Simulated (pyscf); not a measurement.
methane (CH₄) + H₃C–Sn(CH₃)(CH₃)–NH₂ → H₃C–Sn(CH₃)(CH₃)–CH₃ + ammonia (NH₃) (four-centre exchange; singlet surface; C–H, N–Sn broken, C–Sn, H–N formed). Optimised with ωB97X-D3(BJ)/def2-SVP in PySCF. Energies in kJ/mol from the separated reactants.

```csv
level,barrier,reaction energy
ωB97X-D3(BJ)/def2-TZVP,202.2,+22.7
PBE/def2-TZVP,186.1,+23.0
r²SCAN/def2-TZVP,190.9,+25.6
B3LYP-D3(BJ)/def2-TZVP,?,+25.4
PBE0-D3(BJ)/def2-TZVP,?,?
ωB97M-D3(BJ)/def2-TZVP,202.1,+22.8
```

### Question
What belongs in the gaps?

### Answer

- B3LYP-D3(BJ)/def2-TZVP, barrier: 198.3
- PBE0-D3(BJ)/def2-TZVP, barrier: 188.8
- PBE0-D3(BJ)/def2-TZVP, reaction energy: +20.2

The functionals in the table span 16.0 kJ/mol in this barrier, from PBE to ωB97X-D3(BJ)/def2-TZVP. This is the saddle that the search found; another between the same sides may lie lower. Elements past Kr carry the def2 core potentials, without spin-orbit coupling.
